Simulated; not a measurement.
# Cubic perovskite KNbO3 (cubic high-temperature phase)

All values below come from PBEsol (PAW).

Settings: plane-wave cutoff 520 eV, 6×6×6 k mesh, no spin polarisation, scalar-relativistic PAW data made under PBE.

Cell (relaxed at this level):

```
KNbO3
1.0
    3.98647     0.00000     0.00000
    0.00000     3.98647     0.00000
    0.00000     0.00000     3.98647
K Nb O
1 1 3
Direct
  0.00000   0.00000   0.00000
  0.50000   0.50000   0.50000
  0.50000   0.00000   0.50000
  0.00000   0.50000   0.50000
  0.50000   0.50000   0.00000
```

```
Item                                              Value
---------------------------------------------  --------
elastic constant C11                            418 GPa
elastic constant C12                           76.5 GPa
elastic constant C44                           94.2 GPa
Voigt–Reuss–Hill bulk modulus                   190 GPa
Voigt–Reuss–Hill shear modulus (Hill average)   120 GPa
Young modulus                                   297 GPa
Poisson ratio                                     0.240
```

Note: the relaxation could not lower the start's symmetry, so the cell can be a saddle point above a distorted one.

Elastic constants are with the ions relaxed.

The program is a quantum-chemistry and plane-wave code.
